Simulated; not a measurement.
# OH− (hydroxide) at BCCD(T)/aug-cc-pVTZ

Aim: the vertical ionisation energy of OH− (hydroxide) at BCCD(T)/aug-cc-pVTZ, from 2 runs. 

The calculation is run with an electronic-structure code.

**1. The system as given**

OH−: 2 atoms, total charge -1, spin state singlet. SMILES: `[OH-]`. The coordinates come from a PBE0-D4/def2-TZVPD relaxation.

Bond lengths: O1–H2 0.964 Å.

**2. A single-point energy at BCCD(T)/aug-cc-pVTZ**

Input file job.yaml:

```yaml
crystal:
  periodic: [false, false, false]
  atoms:
    - {symbol: O, position_ang: [0.411800, -0.131800, 0.212500]}
    - {symbol: H, position_ang: [-0.411800, 0.131800, -0.212500]}
basis:
  gaussian:
    orbitals: aug-cc-pVTZ
total_charge: -1
correlation:
  method: bccd_t
  frozen_orbitals: {H: 0, O: 1}
accuracy: high
scf:
  omitted_lower_state_checks: [cluster_reference, increment]
```

Launch:

```bash
dft run job.yaml --threads 1 --pin off --max-ram 3480MiB --events-out events.jsonl --progress --plain --runs-dir runs
```

Log:

```text
Warning: RAYON_NUM_THREADS=1 ignored (pool sized by the plan → 1); use --threads N
Functional definition: HF
  name "HF"
  exchange = exact_x
  correlation = 0
these checks for a lower state are left out or cut short: cluster_reference, increment
898 factors; integrals over basis functions are off by at most 3.4e-9 eV
mean field evaluation 1: about -2051.1977 eV, gradient 2.1e1 eV
mean field evaluation 2: about -2051.1978 eV, gradient 2.1e1 eV
mean field evaluation 4: about -2052.0633 eV, gradient 1.4e0 eV
mean field evaluation 8: about -2052.0704 eV, gradient 1.1e-4 eV
mean field -2052.07036549 eV, -75.4121949884 hartree, gradient 2.2e-8 eV, S^2 0.000000; 0 other end points of the search recorded, 0 dependent functions left out
1 core orbitals not correlated: weight in the atoms' cores, before any rotation towards them, 1.000 or more for the frozen orbitals, at most 0.000 for the correlated occupied ones
reference -2052.07036549 eV, -75.4121949884 hartree; 4, 4 occupied and 64, 64 virtual orbitals, 898 factors
second order -7.89346523 eV of doubles, -0.00000000 eV of singles
cycle   1  -7.44432058 eV  change    4.5e-1 eV  update   9.9e-2
cycle   2  -7.65850063 eV  change   -2.1e-1 eV  update   5.1e-2
cycle   3  -7.72743190 eV  change   -6.9e-2 eV  update   1.7e-2
cycle   4  -7.72734727 eV  change    8.5e-5 eV  update   6.8e-3
cycle   5  -7.72149043 eV  change    5.9e-3 eV  update   1.5e-3
cycle   6  -7.72128290 eV  change    2.1e-4 eV  update   6.7e-4
cycle   7  -7.72128973 eV  change   -6.8e-6 eV  update   2.7e-4
cycle   8  -7.72118043 eV  change    1.1e-4 eV  update   1.1e-4
cycle   9  -7.72113637 eV  change    4.4e-5 eV  update   3.0e-5
cycle  10  -7.72115303 eV  change   -1.7e-5 eV  update   9.7e-6
cycle  11  -7.72114096 eV  change    1.2e-5 eV  update   4.5e-6
cycle  12  -7.72113873 eV  change    2.2e-6 eV  update   1.8e-6
cycle  13  -7.72114191 eV  change   -3.2e-6 eV  update   7.2e-7
cycle  14  -7.72114134 eV  change    5.7e-7 eV  update   2.0e-7
cycle  15  -7.72114141 eV  change   -7.8e-8 eV  update   7.6e-8
cycle  16  -7.72114154 eV  change   -1.3e-7 eV  update   3.1e-8
cycle  17  -7.72114129 eV  change    2.5e-7 eV  update   1.1e-7
cycle  18  -7.72114130 eV  change   -3.7e-9 eV  update   3.7e-8
cycle  19  -7.72114131 eV  change   -9.6e-9 eV  update   2.5e-8
cycle  20  -7.72114129 eV  change    1.4e-8 eV  update   7.1e-9
cycle  21  -7.72114129 eV  change   -1.5e-9 eV  update   2.5e-9
cycle  22  -7.72114130 eV  change  -8.4e-10 eV  update   1.4e-9
cycle  23  -7.72114130 eV  change  -5.6e-10 eV  update  6.5e-10
perturbative correction -0.37019238 eV, -0.0136043191 hartree
Total energy: -2060.16169917 eV, -75.7095460166 hartree
Checks for a lower state left out: cluster_reference, increment
```

Wall time 3.6 s (1 thread of Arm Neoverse V1, shared host); peak memory 0.26 GiB.

**3. Doublet neutral OH at the same level**

Input file molecule.yaml:

```yaml
crystal:
  periodic: [false, false, false]
  atoms:
    - {symbol: O, position_ang: [0.411800, -0.131800, 0.212500]}
    - {symbol: H, position_ang: [-0.411800, 0.131800, -0.212500]}
basis:
  gaussian: {orbitals: aug-cc-pVTZ}
magnetization: {spin_polarized: true, initial_magnetization: 1}
correlation: {method: bccd_t, frozen_orbitals: {H: 0, O: 1}}
accuracy: high
scf: {omitted_lower_state_checks: [cluster_reference, increment]}
```

Launch:

```bash
dft run molecule.yaml --threads 1 --pin off --max-ram 3480MiB --events-out events.jsonl --progress --plain --runs-dir runs
```

Log:

```text
Warning: RAYON_NUM_THREADS=1 ignored (pool sized by the plan → 1); use --threads N
[... 4 set-up lines as earlier in the session ...]
these checks for a lower state are left out or cut short: cluster_reference, increment
898 factors; integrals over basis functions are off by at most 3.4e-9 eV
mean field evaluation 1: about -2051.8209 eV, gradient 1.2e1 eV
mean field evaluation 2: about -2051.8209 eV, gradient 1.2e1 eV
mean field evaluation 4: about -2052.3245 eV, gradient 1.3e0 eV
mean field evaluation 8: about -2052.3324 eV, gradient 5.6e-4 eV
mean field evaluation 16: about -2052.3320 eV, gradient 2.3e-1 eV
mean field -2052.33241356 eV, -75.4218250773 hartree, gradient 2.7e-8 eV, S^2 0.757001; 2 other end points of the search recorded, 0 dependent functions left out
1 core orbitals not correlated: weight in the atoms' cores, before any rotation towards them, 1.000 or more for the frozen orbitals, at most 0.000 for the correlated occupied ones
reference -2052.33241356 eV, -75.4218250773 hartree; 4, 3 occupied and 64, 65 virtual orbitals, 898 factors
second order -5.56418232 eV of doubles, -0.00000000 eV of singles
cycle   1  -5.79642373 eV  change   -2.3e-1 eV  update   3.8e-2
cycle   2  -5.89613084 eV  change   -1.0e-1 eV  update   1.2e-2
cycle   3  -5.92173627 eV  change   -2.6e-2 eV  update   6.4e-3
cycle   4  -5.91897678 eV  change    2.8e-3 eV  update   2.3e-3
cycle   5  -5.91932734 eV  change   -3.5e-4 eV  update   1.0e-3
cycle   6  -5.91979472 eV  change   -4.7e-4 eV  update   3.8e-4
cycle   7  -5.91987831 eV  change   -8.4e-5 eV  update   1.1e-4
cycle   8  -5.91989486 eV  change   -1.7e-5 eV  update   3.6e-5
cycle   9  -5.91989251 eV  change    2.4e-6 eV  update   1.3e-5
cycle  10  -5.91989016 eV  change    2.3e-6 eV  update   5.0e-6
cycle  11  -5.91989193 eV  change   -1.8e-6 eV  update   1.9e-6
cycle  12  -5.91989166 eV  change    2.7e-7 eV  update   7.3e-7
cycle  13  -5.91989177 eV  change   -1.0e-7 eV  update   2.7e-7
cycle  14  -5.91989173 eV  change    3.8e-8 eV  update   1.1e-7
cycle  15  -5.91989174 eV  change   -1.4e-8 eV  update   5.0e-8
cycle  16  -5.91989174 eV  change    4.1e-9 eV  update   2.1e-8
cycle  17  -5.91989174 eV  change   -2.2e-9 eV  update   1.3e-8
cycle  18  -5.91989150 eV  change    2.4e-7 eV  update   4.1e-8
cycle  19  -5.91989149 eV  change    8.6e-9 eV  update   9.4e-9
cycle  20  -5.91989148 eV  change    7.2e-9 eV  update   2.9e-9
cycle  21  -5.91989148 eV  change    1.2e-9 eV  update   1.0e-9
cycle  22  -5.91989148 eV  change   2.9e-11 eV  update  3.2e-10
perturbative correction -0.16679384 eV, -0.0061295604 hartree
Total energy: -2058.41909887 eV, -75.6455066371 hartree
Checks for a lower state left out: cluster_reference, increment
```

Run time: 6.9 s. Hardware: 1 thread of Arm Neoverse V1, shared host; peak memory 0.48 GiB.

**4. Outcome**

At BCCD(T)/aug-cc-pVTZ, 1 core orbital frozen:

```
                                                      quantity         value
                                     singlet OH−: total energy  -75.70955 Eh
       singlet OH−: correlation energy (1 core orbital frozen)    -297.4 mEh
                                   singlet OH−: (T) correction    -13.60 mEh
                              doublet neutral OH: total energy  -75.64551 Eh
doublet neutral OH: correlation energy (1 core orbital frozen)    -223.7 mEh
                            doublet neutral OH: (T) correction     -6.13 mEh
         doublet neutral OH: ⟨S²⟩ of the reference determinant         0.757
           vertical detachment energy (to the doublet neutral)      1.743 eV
```

Removing an electron at fixed nuclei costs 1.74 eV (40 kcal/mol). The triples (singlet OH−) make up 4.6 % of the correlation energy. The triples (doublet neutral OH) make up 2.7 % of the correlation energy.
